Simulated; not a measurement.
For Zn3P2 (P4₂/nmc, No. 137), PBE-D4 (PAW) gives:

```
Property                          Result
------------------------------  --------
equilibrium lattice constant a   8.003 Å
c axis length                   11.284 Å
```

### Question
What does r²SCAN (PAW) give for the same quantities?

### Answer

- lattice constant a: 8.029 Å (goes up by 0.3 %)
- lattice parameter c: 11.337 Å (rises by 0.5 %)

Changes are worked out from the printed values.

Unless a cell is named, each level is at its own relaxed cell.

Caveats: the relaxation could not lower the start's symmetry, so the cell can be a saddle point above a distorted one (PBE-D4, r²SCAN). The program's density-functional and Hartree–Fock values are scalar-relativistic unless marked +SOC, with PAW data made under PBE.
